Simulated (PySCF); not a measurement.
# Proton affinity of acetic acid, site by site

System: acetic acid, `CC(=O)O` (C2H4O2). Atom numbers as in the mapped SMILES `[CH3:1][C:2](=[O:3])[OH:4]`.

These are calculated values, ωB97X-D3(BJ)/def2-TZVP in PySCF (grid level 2) at geometries from PBE0-D3(BJ)/def2-SVP. Zero-point and thermal terms (298.15 K, 1 bar) come from unscaled PBE0-D3(BJ)/def2-SVP harmonic frequencies, with soft modes damped to free rotors in the entropy.

```csv
site,product,PA / kJ/mol,GB / kJ/mol
O3 (carboxyl C=O oxygen),CC(O)=[OH+],801,769
```

PA is −ΔH and GB is −ΔG of B + H⁺ → BH⁺ in the gas phase. Sites whose products fell apart, merged with another or lost in a GFN2-xTB screen aren't listed.

In methanol the product from O3 is solvated 253 kJ/mol more strongly than the parent (electrostatics only).

Measured values (NIST Chemistry WebBook, evaluated or the median of agreeing entries): proton affinity (−ΔH) 784 kJ/mol (computed 801, difference 17); gas-phase basicity (−ΔG) 753 kJ/mol (computed 769, difference 16).

Note: O4 is not listed: the run failed or kept an imaginary mode, or the ion rearranged or equalled another; a site not listed may be the best one.

The PySCF run behind this (8 atoms in its input) took 1.9 min of wall time on one thread of Arm Neoverse V2, with a peak memory of 0.61 GiB. The host was shared with other jobs.
